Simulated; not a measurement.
Related cells compared by their volume per atom.

Cell A: Si (diamond, Fd-3m), 2 atoms in the cell, k-point mesh 10×10×10 on the run's own vectors.
```xyz
2
Lattice="0.0000 2.7350 2.7350 2.7350 0.0000 2.7350 2.7350 2.7350 0.0000" Properties=species:S:1:pos:R:3 pbc="T T T"
Si     4.1025     4.1025     4.1025
Si     2.7350     2.7350     2.7350
```

Cell B: Si (I4₁/amd), 2 atoms in the cell; this is a cell whose start was taken from, or built on, an entry of a structure database, and that this text hasn't matched to a measured one, k-point mesh 14×14×14 on the run's own vectors.
```
CELL_PARAMETERS angstrom
      0.00000     0.00000     2.66983
     -2.39845     2.39845     1.33492
     -2.39845    -2.39845     1.33492
ATOMIC_POSITIONS crystal
  Si 0.50000 0.00000 0.00000
  Si 0.75000 0.50000 0.50000
```

Cell C: Si (R-3), 8 atoms in the cell; this is a cell whose start was taken from, or built on, an entry of a structure database, and that this text hasn't matched to a measured one, k-point mesh 8×8×8 on the run's own vectors.
```yaml
crystal:
  lattice:
    - [0.00000, 0.00000, 5.66289]
    - [-4.72194, -2.72622, -1.88763]
    - [4.72194, -2.72622, -1.88763]
  atoms:
    - { symbol: Si, position: [0.52166, 0.50186, 0.80374] }
    - { symbol: Si, position: [0.47834, 0.49814, 0.19626] }
    - { symbol: Si, position: [0.71792, 0.19626, 0.69811] }
    - { symbol: Si, position: [0.28208, 0.80374, 0.30189] }
    - { symbol: Si, position: [0.01981, 0.30189, 0.49814] }
    - { symbol: Si, position: [0.98019, 0.69811, 0.50186] }
    - { symbol: Si, position: [0.71398, 0.00000, 0.00000] }
    - { symbol: Si, position: [0.28602, 0.00000, 0.00000] }
```

Cell D: Si (Ia-3), 8 atoms in the cell; this is a cell whose start was taken from, or built on, an entry of a structure database, and that this text hasn't matched to a measured one, k-point mesh 8×8×8 on the run's own vectors.
```
CELL_PARAMETERS angstrom
     -3.32896     3.32896     3.32896
      3.32896    -3.32896     3.32896
      3.32896     3.32896    -3.32896
ATOMIC_POSITIONS crystal
  Si 0.20300 0.20300 0.20300
  Si 0.79700 0.79700 0.79700
  Si 0.00000 0.29700 0.50000
  Si 0.00000 0.70300 0.50000
  Si 0.29700 0.50000 0.00000
  Si 0.70300 0.50000 0.00000
  Si 0.50000 0.00000 0.29700
  Si 0.50000 0.00000 0.70300
```

Computed with an electronic-structure code (plane waves, PAW), the program's default PAW set. Each column's cells are at rest at that level. Cells are local rest points, mostly with their start's symmetry. The meshes named are those of the closing points.

Values (Å³):

| system | PBE | r2SCAN (own geometry) |
|---|---|---|
| A | 20.46 | 20.17 |
| B | 15.36 | 15.26 |
| C | 18.22 | 18.18 |
| D | 18.45 | 18.36 |

With PBE the value is lowest for B and highest for A. With r2SCAN (own geometry) the value is lowest for B and highest for A.

The program is a quantum-chemistry and plane-wave code.
